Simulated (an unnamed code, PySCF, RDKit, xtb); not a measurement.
**H3NS2O: a search for the lowest isomer**

Only the formula H3NS2O is given. Aim: find the structure of lowest free energy at 298.15 K, then its properties.

The funnel: GFN2-xTB relaxations, single points with a density functional, relaxations at PBE0-D3(BJ)/pcseg-1, harmonic vibrations, and a last energy at a higher level. All values are calculated.

4 further runs of the same task are left out: 4 set aside as unsound or not needed.

## (1) Candidates

All bonding patterns within simple valence rules are listed by program: one Lewis structure each, at most two rings and one unusual centre or charged pair. O–O, O–halogen and N–halogen bonds and N–N–N chains are not drawn. That gives 51 candidates.

c068 N=[S@](O)S; c086 N=[S@H](=O)S; c103 NSSO; c107 [O-][NH+](S)S; c113 S[S@@H]1NO1; c135 NO[SH]=S; c167 ON(S)S; c197 NOSS; c210 O=[S@@H]1=[SH]N1; c219 N[SH]=S=O; c239 NS[SH]=O; c252 O/N=[SH]/S; c280 N[S@](O)=S; c281 N1O[SH]=[SH]1; c288 N=[S@H](O)=S; c290 ON1[SH]=[SH]1; c295 O/[SH]=N\S; c313 N#[S@H](O)S; c322 O/N=[SH]\S; c336 O=[SH]NS; c344 O[N@H+]([S-])S; c347 N#[SH]=[SH]O; c348 OSNS; c377 ONSS; c455 N=[SH]OS; c464 [O-][NH2+]SS; c471 N=[SH]SO; c488 O/[SH]=[NH+]\[S-]; c504 N[S@@]1=[SH]O1; c512 N[S@H](=O)=S; c514 [O-]/[NH+]=[SH]/S; c529 [S-][NH2+]OS; c538 [O-]/[NH+]=[SH]\S; c623 N=[S@@H]1=[SH]O1; c635 N[S@@H]1OS1; c644 N=[SH][SH]=O; c655 O/[SH]=[NH+]/[S-]; c667 O[S@@H]1NS1; c688 N1[S@@H]2O[S@H]12; c726 OS[NH2+][S-]; and 11 more.

Candidates are built by distance geometry, with a force field where one applies, in up to four conformers (letters a to d). 10 starts with atoms placed at random are added, to find patterns that the rules miss.

## (2) Cheap relaxation of all starts

All 72 starts are relaxed the same way. One of them, c295a (enumerated, embedded by distance geometry and MMFF94), in full:

Input file start.xyz:

```xyz
7
c295a
N      3.674576    -0.207201    -1.671299
O      1.735084     1.174003    -2.453198
S      3.244077     1.368805    -2.121407
S      3.180887    -1.300145    -2.922841
H      1.658306     0.176366    -2.630168
H      3.182833     1.950568    -0.893423
H      3.941885    -0.764757    -3.852437
```

Run with:

```bash
$ xtb start.xyz --gfn 2 --opt
```

What it wrote, cut to the lines that bear on the results:

```text
* xtb version 6.7.1
[...]
          :  # basis functions                  31          :
[...]
          :  # electrons                        26          :
[...]
          :  Hamiltonian                  GFN2-xTB          :
[...]
          :  net charge                          0          :
          :  unpaired electrons                  0          :
[...]
   *** convergence criteria satisfied after 11 iterations ***
[...]
   *** GEOMETRY OPTIMIZATION CONVERGED AFTER 43 ITERATIONS ***
[...]
   *** convergence criteria satisfied after 3 iterations ***
[...]
         ::                     SUMMARY                     ::
         :::::::::::::::::::::::::::::::::::::::::::::::::::::
         :: total energy             -14.938150164536 Eh    ::
         :: gradient norm              0.000574796104 Eh/a0 ::
         :: HOMO-LUMO gap              2.697768969149 eV    ::
         ::.................................................::
         :: SCC energy               -15.000283572651 Eh    ::
         :: -> isotropic ES            0.042665210240 Eh    ::
         :: -> anisotropic ES         -0.001338439731 Eh    ::
         :: -> anisotropic XC          0.006315077661 Eh    ::
         :: -> dispersion             -0.004266212672 Eh    ::
         :: repulsion energy           0.062133408115 Eh    ::
         :: add. restraining           0.000000000000 Eh    ::
         :: total charge               0.000000000000 e     ::
         :::::::::::::::::::::::::::::::::::::::::::::::::::::
[...]
        13        2.0000           -0.3501326              -9.5276 (HOMO)
        14                         -0.2509915              -6.8298 (LUMO)
[...]
     #   Z          covCN         q      C6AA      α(0)
     1   7 N        1.826    -0.294    28.459     7.905
     2   8 O        1.657    -0.487    22.603     6.418
     3  16 S        3.036     0.388   126.223    18.909
     4  16 S        2.183    -0.198   149.466    20.577
     5   1 H        0.808     0.303     0.712     1.326
     6   1 H        0.920     0.120     1.612     1.985
     7   1 H        0.923     0.167     1.284     1.772
[...]
     #   Z sym  total        # sym  WBO       # sym  WBO       # sym  WBO
 ---------------------------------------------------------------------------
     1   7 N    3.053 --     3 S    1.732     4 S    1.150     2 O    0.135
     2   8 O    2.073 --     3 S    1.020     5 H    0.887     1 N    0.135
     3  16 S    3.788 --     1 N    1.732     2 O    1.020     6 H    0.921
     4  16 S    2.251 --     1 N    1.150     7 H    0.955
     5   1 H    0.908 --     2 O    0.887
     6   1 H    0.986 --     3 S    0.921
     7   1 H    0.972 --     4 S    0.955
 ---------------------------------------------------------------------------
[...]
molecular dipole:
                 x           y           z       tot (Debye)
 q only:        0.008       0.666      -0.133
   full:       -0.233       0.631       0.095       1.726
molecular quadrupole (traceless):
[...]
          | TOTAL ENERGY              -14.938150164536 Eh   |
          | GRADIENT NORM               0.000574796104 Eh/α |
          | HOMO-LUMO GAP               2.697768969149 eV   |
           -------------------------------------------------
[...]
```

## (3) What the search left

72 of the 72 relaxations converged; 13 ended on a minimum already found. 59 distinct structures remain, the lowest 22 here:

```csv
label,start,SMILES after,spin,energy (kcal/mol),note
c850a,drawn,N[S@](=O)S,singlet,0.0,
c103a,drawn,NSSO,singlet,5.3,
c280a,drawn,N[S@](O)=S,singlet,5.6,
c068a,drawn,N=[S@](O)S,singlet,17.2,
c899a,drawn,OSNS,singlet,20.7,bonds changed
c739,random and drawn,OSNS,singlet,20.8,
c348a,drawn,OSNS,singlet,20.8,
c239a,drawn,NS[SH]=O,singlet,20.9,
c978b,drawn,NSOS,singlet,24.4,
c504a,drawn,NSOS,singlet,24.4,bonds changed
c377a,drawn,ONSS,singlet,28.3,
c336b,drawn,O=[SH]NS,singlet,28.4,
c667a,drawn,O=[SH]NS,singlet,28.5,bonds changed
c377b,drawn,ONSS,singlet,28.5,
c977a,drawn,O=[SH]NS,singlet,29.0,bonds changed
c655a,drawn,O=[SH]NS,singlet,29.0,bonds changed
c688a,drawn,O=[SH]NS,singlet,29.0,bonds changed
c898,random,O.[nH]1ss1,singlet,29.4,fell apart
c197b,drawn,NOSS,singlet,32.1,
c512a,drawn,N[S@H](=O)=S,singlet,32.4,
c573,random,O.S=NS,singlet,35.1,fell apart
c816a,drawn,O/[SH]=N/S,singlet,38.9,
```

## (4) Screening with a density functional

A choice of the minima (the low ones first, few conformers of a pattern, up to a cap) and the lowest that fell apart get a single point at r2SCAN-D4/def2-SVP on the tight-binding geometry, and one at HF/STO-3G for comparison. The lowest singlets are also tried as triplets at the same geometry (label ending in t). Within 30 kcal/mol but not screened, among others: c348a, c977a, c655a, c688a. The first, c850a:

Input file input.yaml:

```yaml
crystal:
  periodic: [false, false, false]
  atoms:
    - symbol: N
      position_ang: [2.569489, 0.765977, -1.149454]
    - symbol: O
      position_ang: [4.487764, 1.009632, -2.710240]
    - symbol: S
      position_ang: [3.712553, -0.027231, -2.082923]
    - symbol: S
      position_ang: [2.460988, -0.836755, -3.716532]
    - symbol: H
      position_ang: [2.232144, 1.656324, -1.484228]
    - symbol: H
      position_ang: [1.853019, 0.197906, -0.728090]
    - symbol: H
      position_ang: [3.280469, -0.409123, -4.664586]
basis:
  gaussian: {orbitals: def2-SVP}
hamiltonian: {xc: {name: r2SCAN}, dispersion: d4}
scf: {lower_state_search: "off"}
```

Run with:

```bash
$ dft run input.yaml --threads 2 --pin off --max-ram 4350MiB --events-out events.jsonl --progress --plain --runs-dir runs
```

What it wrote, cut to the lines that bear on the results:

```text
Warning: RAYON_NUM_THREADS=2 ignored (pool sized by the plan → 2); use --threads N
Functional definition: r2SCAN
  name "r2SCAN"
[...]
899 factors; their error is unknown
[...]
mean field -25242.22322580 eV, -927.6345937548 hartree, gradient 4.4e-6 eV, S^2 0.000000; 0 other end points of the search recorded, 0 dependent functions left out
reference -25242.22323274 eV, -927.6345940098 hartree; 25, 25 occupied and 54, 54 virtual orbitals, 899 factors
Total energy: -25242.26141500 eV, -927.6359971819 hartree
Checks for a lower state left out: stability, starts, cluster_reference, orbital_swaps, neighbouring_geometries, increment
```

It took 0.81 s on 2 threads of Intel Xeon 6975P-C (Granite Rapids), shared host.

Relative energies in kcal/mol, each column from its lowest structure that stays in one piece:

```csv
label,SMILES,spin,GFN2-xTB,HF/STO-3G,r2SCAN-D4/def2-SVP
c103a,NSSO,singlet,5.3,0.0,0.0
c280a,N[S@](O)=S,singlet,5.6,67.6,6.5
c850a,N[S@](=O)S,singlet,0.0,100.8,10.6
c899a,OSNS,singlet,20.7,9.8,12.1
c739,OSNS,singlet,20.8,9.6,16.5
c377b,ONSS,singlet,28.5,6.4,20.4
c504a,NSOS,singlet,24.4,13.2,21.8
c978b,NSOS,singlet,24.4,14.9,22.3
c239a,NS[SH]=O,singlet,20.9,98.1,23.7
c377a,ONSS,singlet,28.3,5.2,24.9
c068a,N=[S@](O)S,singlet,17.2,102.5,27.8
c898,O.[nH]1ss1,singlet,29.4,34.3,28.8
c667a,O=[SH]NS,singlet,28.5,110.8,30.9
c336b,O=[SH]NS,singlet,28.4,117.6,40.1
c850at,N[S@](=O)S,triplet,–,–,93.8
c103at,NSSO,triplet,–,–,102.7
c280at,N[S@](O)=S,triplet,–,–,106.6
```


## (5) Relaxing the best candidates

5 candidates are relaxed at PBE0-D3(BJ)/pcseg-1 (chosen among the lowest in one piece). The first, c103a:

Input file input.yaml:

```yaml
crystal:
  periodic: [false, false, false]
  atoms:
    - {symbol: "N", position_ang: [1.002205, 0.310091, -1.547226]}
    - {symbol: O, position_ang: [4.416508, -0.168995, -0.281396]}
    - {symbol: S, position_ang: [2.310621, -0.518966, -2.302742]}
    - {symbol: S, position_ang: [3.294232, -1.306096, -0.747034]}
    - {symbol: H, position_ang: [0.115256, -0.110301, -1.795122]}
    - {symbol: H, position_ang: [1.001554, 1.289702, -1.802814]}
    - {symbol: H, position_ang: [4.056021, 0.393232, 0.413162]}
basis:
  gaussian: {orbitals: pcseg-1.json}
hamiltonian: {xc: {name: PBE0}, dispersion: d3bj}
scf: {lower_state_search: "off"}
relax: {f_tol: 0.003}
```

The basis set pcseg-1 is read from a file made from the Basis Set Exchange's data (not shown).

Run with:

```bash
$ dft run input.yaml --threads 2 --pin off --max-ram 4350MiB --events-out events.jsonl --progress --plain --runs-dir runs
```

What it wrote, cut to the lines that bear on the results:

```text
Warning: RAYON_NUM_THREADS=2 ignored (pool sized by the plan → 2); use --threads N
[...]
Functional definition: PBE0
  name "PBE0"
[...]
844 factors; integrals over basis functions are off by at most 3.6e-4 eV
[...]
mean field -25242.50467743 eV, -927.6449369114 hartree, gradient 2.7e-6 eV, S^2 0.000000; 0 other end points of the search recorded, 0 dependent functions left out
[...]
reference -25242.50470268 eV, -927.6449378391 hartree; 25, 25 occupied and 54, 54 virtual orbitals, 844 factors
relax step   1: F+E_penalty+E_count = -25242.63860193 eV  Δ(F+E_penalty+E_count) = +0.000e0 eV  max|allowed force component| = 8.603e-1 eV/Å  Δτ_max = 0.0000 Å  (17 SCF iters, accepted)
[...]
relax step   3: F+E_penalty+E_count = -25242.66824688 eV  Δ(F+E_penalty+E_count) = -1.710e-2 eV  max|allowed force component| = 4.680e-1 eV/Å  Δτ_max = 0.0718 Å  (20 SCF iters, accepted)
[...]
relax step  10: F+E_penalty+E_count = -25242.67668507 eV  Δ(F+E_penalty+E_count) = -4.647e-6 eV  max|allowed force component| = 2.058e-3 eV/Å  Δτ_max = 0.0004 Å  (13 SCF iters, accepted)
Total energy: -25242.67671022 eV, -927.6512589999 hartree
Atom 0 at     1.022153     0.326049    -1.533997 Å, force    -0.001239     0.000043    -0.002058 eV/Å
Atom 1 at     4.430741    -0.146735    -0.266095 Å, force    -0.000249     0.000545    -0.000628 eV/Å
Atom 2 at     2.299779    -0.536799    -2.302229 Å, force    -0.000807     0.000168    -0.000255 eV/Å
Atom 3 at     3.349539    -1.346837    -0.774560 Å, force     0.000424    -0.000372     0.000273 eV/Å
Atom 4 at     0.119659    -0.094149    -1.742902 Å, force     0.000455     0.000377     0.000775 eV/Å
Atom 5 at     1.030805     1.300532    -1.824975 Å, force     0.001278    -0.000868     0.000884 eV/Å
Atom 6 at     3.943720     0.386606     0.381586 Å, force     0.000138     0.000107     0.001009 eV/Å
Dipole moment:    -0.575420     0.351500     0.021682 e Å
Checks for a lower state left out: stability, starts, cluster_reference, orbital_swaps, neighbouring_geometries, increment
```

It took 16 s on 2 threads of Intel Xeon 6975P-C (Granite Rapids), shared host.

Energy change by step (eV): 0.0000, -0.0125, -0.0296, -0.0332, -0.0373, -0.0380, -0.0381, -0.0381, -0.0381, -0.0381.

After the run. Bond lengths: N1–S3 1.723 Å, O2–S4 1.693 Å, S3–S4 2.023 Å, N1–H5 1.017 Å, N1–H6 1.017 Å, O2–H7 0.970 Å. Angles: N1–S3–S4 104.4°, O2–S4–S3 105.9°, S3–N1–H5 111.1°, S3–N1–H6 110.2°, S4–O2–H7 105.6°, H5–N1–H6 110.2°.

## (6) Ranking at PBE0-D3(BJ)/pcseg-1

```csv
label,spin,r2SCAN-D4/def2-SVP (kcal/mol),"PBE0-D3(BJ)/pcseg-1, relaxed (kcal/mol)",time
c103a,singlet,0.0,0.0,16 s
c280a,singlet,6.5,7.2,30 s
c850a,singlet,10.6,10.6,32 s
c899a,singlet,12.1,12.7,11 s
c739,singlet,16.5,13.2,16 s
```

c103a: Bond lengths: N1–S3 1.723 Å, O2–S4 1.693 Å, S3–S4 2.023 Å, N1–H5 1.017 Å, N1–H6 1.017 Å, O2–H7 0.970 Å. Angles: N1–S3–S4 104.4°, O2–S4–S3 105.9°, S3–N1–H5 111.1°, S3–N1–H6 110.2°, S4–O2–H7 105.6°, H5–N1–H6 110.2°.

c280a: Bond lengths: N1–S3 1.695 Å, O2–S3 1.665 Å, S3–S4 1.962 Å, N1–H5 1.018 Å, N1–H6 1.020 Å, O2–H7 0.977 Å. Angles: N1–S3–O2 100.4°, N1–S3–S4 105.5°, O2–S3–S4 106.8°, S3–N1–H5 110.9°, S3–N1–H6 111.3°, S3–O2–H7 107.1°, H5–N1–H6 112.3°.

c850a: Bond lengths: N1–S3 1.691 Å, O2–S3 1.487 Å, S3–S4 2.200 Å, N1–H5 1.021 Å, N1–H6 1.019 Å, S4–H7 1.353 Å. Angles: N1–S3–O2 104.3°, N1–S3–S4 104.0°, O2–S3–S4 105.2°, S3–N1–H5 111.6°, S3–N1–H6 112.2°, S3–S4–H7 91.2°, H5–N1–H6 111.2°.

c899a: Bond lengths: N1–S3 1.662 Å, O2–S3 1.691 Å, N1–S4 1.730 Å, O2–H5 0.970 Å, S4–H6 1.356 Å, N1–H7 1.016 Å. Angles: N1–S3–O2 105.9°, S3–N1–S4 123.2°, S3–N1–H7 116.2°, S4–N1–H7 112.8°, S3–O2–H5 106.6°, N1–S4–H6 97.1°.

## (7) Harmonic analysis of the finalists

The lowest few in one piece go on as finalists (c899a, c739 drop out). Harmonic vibrations at PBE0-D3(BJ)/pcseg-1 test each finalist and give the zero-point energy and the thermal terms. The first, c103a:

Input file input.yaml:

```yaml
crystal:
  periodic: [false, false, false]
  atoms:
    - symbol: N
      position_ang: [1.022153, 0.326049, -1.533997]
    - symbol: O
      position_ang: [4.430741, -0.146735, -0.266095]
    - symbol: S
      position_ang: [2.299779, -0.536799, -2.302229]
    - symbol: S
      position_ang: [3.349539, -1.346837, -0.774560]
    - symbol: H
      position_ang: [0.119659, -0.094149, -1.742902]
    - symbol: H
      position_ang: [1.030805, 1.300532, -1.824975]
    - symbol: H
      position_ang: [3.943720, 0.386606, 0.381586]
basis:
  gaussian:
    orbitals: pcseg-1.json
phonons: {}
hamiltonian:
  xc: {name: PBE0}
  dispersion: d3bj
scf:
  lower_state_search: off
```

The basis set pcseg-1 is read from a file made from the Basis Set Exchange's data (not shown).

Run with:

```bash
$ dft run input.yaml --threads 2 --pin off --max-ram 4350MiB --events-out events.jsonl --progress --plain --runs-dir runs
```

What it wrote, cut to the lines that bear on the results:

```text
Warning: RAYON_NUM_THREADS=2 ignored (pool sized by the plan → 2); use --threads N
[... 2 set-up lines as earlier in the session ...]
[...]
845 factors; integrals over basis functions are off by at most 3.6e-4 eV
[...]
mean field -25242.54280505 eV, -927.6463380756 hartree, gradient 2.3e-6 eV, S^2 0.000000; 0 other end points of the search recorded, 0 dependent functions left out
[...]
reference -25242.54283026 eV, -927.6463390019 hartree; 25, 25 occupied and 54, 54 virtual orbitals, 845 factors
[...]
845 factors; integrals over basis functions are off by at most 3.6e-4 eV
mean field -25242.54261723 eV, -927.6463311734 hartree, gradient 1.6e-6 eV, S^2 0.000000; 0 other end points of the search recorded, 0 dependent functions left out
[...]
reference -25242.54264245 eV, -927.6463321002 hartree; 25, 25 occupied and 54, 54 virtual orbitals, 845 factors
[...]
845 factors; integrals over basis functions are off by at most 3.6e-4 eV
[...]
Total energy: -25242.67671249 eV, -927.6512590832 hartree
Atom 0 at     1.022153     0.326049    -1.533997 Å, force    -0.001260     0.000162    -0.002023 eV/Å
Atom 1 at     4.430741    -0.146735    -0.266095 Å, force    -0.000299     0.000560    -0.000573 eV/Å
Atom 2 at     2.299779    -0.536799    -2.302229 Å, force    -0.000753     0.000080    -0.000256 eV/Å
Atom 3 at     3.349539    -1.346837    -0.774560 Å, force     0.000464    -0.000358     0.000223 eV/Å
Atom 4 at     0.119659    -0.094149    -1.742902 Å, force     0.000408     0.000350     0.000767 eV/Å
Atom 5 at     1.030805     1.300532    -1.824975 Å, force     0.001283    -0.000879     0.000889 eV/Å
Atom 6 at     3.943720     0.386606     0.381586 Å, force     0.000157     0.000085     0.000973 eV/Å
Dipole moment:    -0.575420     0.351500     0.021683 e Å
Vibrations: 124.33 252.24 286.45 356.17 433.75 501.97 608.16 738.97 841.68 1089.00 1171.91 1593.78 3523.03 3639.77 3791.86 cm⁻¹, zero-point energy 1.174940 eV
Checks for a lower state left out: stability, starts, cluster_reference, orbital_swaps, neighbouring_geometries, increment
```

It took 48 s on 2 threads of Intel Xeon 6975P-C (Granite Rapids), shared host.

## (8) Zero-point energy and free-energy terms

At 298.15 K and 1 atm, ideal gas, rigid rotor and harmonic oscillator:

```csv
label,SMILES,spin,point group,lowest mode (cm⁻¹),zero-point (kcal/mol),G − E (kcal/mol)
c103a,NSSO,singlet,C1,124,27.1,8.3
c280a,N[S@](O)=S,singlet,C1,125,26.9,8.2
c850a,N[S@](=O)S,singlet,C1,161,25.3,6.5
```

Chiral structures get −RT ln 2 for their mirror image.

## (9) The final energy

Single points at CCSD(T)/def2-TZVP on the refined geometries decide the order.

c103a, CCSD(T)/def2-TZVP:

Edit input.yaml of step 7 so:

```diff
@@ -1 +1,4 @@
+basis:
+  gaussian:
+    orbitals: def2-TZVP
 crystal:
@@ -17,10 +20,4 @@
       position_ang: [3.943720, 0.386606, 0.381586]
-basis:
-  gaussian:
-    orbitals: pcseg-1.json
-phonons: {}
-hamiltonian:
-  xc: {name: PBE0}
-  dispersion: d3bj
-scf:
-  lower_state_search: off
+correlation:
+  method: ccsd_t
+  frozen_orbitals: {H: 0, O: 1, S: 5, "N": 1}
```

Run with:

```bash
$ dft run input.yaml --threads 2 --pin off --max-ram 4350MiB --events-out events.jsonl --progress --plain --runs-dir runs
```

What it wrote, cut to the lines that bear on the results:

```text
Warning: RAYON_NUM_THREADS=2 ignored (pool sized by the plan → 2); use --threads N
Functional definition: HF
  name "HF"
[...]
1001 factors; integrals over basis functions are off by at most 1.1e-3 eV
[...]
mean field -25202.16222483 eV, -926.1623791233 hartree, gradient 1.5e-6 eV, S^2 0.000000; 0 other end points of the search recorded, 0 dependent functions left out
12 core orbitals not correlated: weight in the atoms' cores, before any rotation towards them, 1.000 or more for the frozen orbitals, at most 0.000 for the correlated occupied ones
reference -25202.16222483 eV, -926.1623791233 hartree; 13, 13 occupied and 129, 129 virtual orbitals, 1001 factors
second order -21.60322443 eV of doubles, -0.00000000 eV of singles
cycle   1  -21.85406111 eV  change   -2.5e-1 eV  update   1.1e-1
[...]
cycle  10  -22.56719682 eV  change    2.2e-5 eV  update   2.5e-5
perturbative correction -1.02945374 eV, -0.0378317273 hartree
Total energy: -25225.75887539 eV, -927.0295400372 hartree
```

It took 26 s on 2 threads of Intel Xeon 6975P-C (Granite Rapids), shared host; peak memory 1.2 GiB.

## (10) c280a at CCSD(T)/def2-TZVP

Input file input.yaml:

```yaml
crystal:
  periodic: [false, false, false]
  atoms:
    - {symbol: "N", position_ang: [2.595864, 1.241457, -1.782653]}
    - {symbol: O, position_ang: [3.862176, 0.278448, -3.814263]}
    - {symbol: S, position_ang: [3.700635, 0.018347, -2.178075]}
    - {symbol: S, position_ang: [2.717769, -1.666535, -1.966308]}
    - {symbol: H, position_ang: [2.987566, 1.873117, -1.087077]}
    - {symbol: H, position_ang: [1.700276, 0.850778, -1.490494]}
    - {symbol: H, position_ang: [3.078283, -0.114565, -4.245943]}
basis:
  gaussian:
    orbitals: def2-TZVP
correlation:
  method: ccsd_t
  frozen_orbitals: {H: 0, O: 1, S: 5, "N": 1}
```

Run with:

```bash
$ dft run input.yaml --threads 2 --pin off --max-ram 4350MiB --events-out events.jsonl --progress --plain --runs-dir runs
```

What it wrote, cut to the lines that bear on the results:

```text
Warning: RAYON_NUM_THREADS=2 ignored (pool sized by the plan → 2); use --threads N
[... 2 set-up lines as earlier in the session ...]
[...]
1000 factors; integrals over basis functions are off by at most 1.1e-3 eV
[...]
mean field -25201.95411965 eV, -926.1547313990 hartree, gradient 2.1e-6 eV, S^2 0.000000; 0 other end points of the search recorded, 0 dependent functions left out
12 core orbitals not correlated: weight in the atoms' cores, before any rotation towards them, 1.000 or more for the frozen orbitals, at most 0.000 for the correlated occupied ones
reference -25201.95411965 eV, -926.1547313990 hartree; 13, 13 occupied and 129, 129 virtual orbitals, 1000 factors
second order -21.80369814 eV of doubles, -0.00000000 eV of singles
cycle   1  -21.89866217 eV  change   -9.5e-2 eV  update   1.2e-1
[...]
cycle  11  -22.61803376 eV  change   -1.3e-5 eV  update   1.4e-5
perturbative correction -1.06728168 eV, -0.0392218782 hartree
Total energy: -25225.63943508 eV, -927.0251506867 hartree
```

Wall time 27 s (2 threads of Intel Xeon 6975P-C (Granite Rapids), shared host); peak memory 1.2 GiB.

(Part 1 of 2 ends here.)
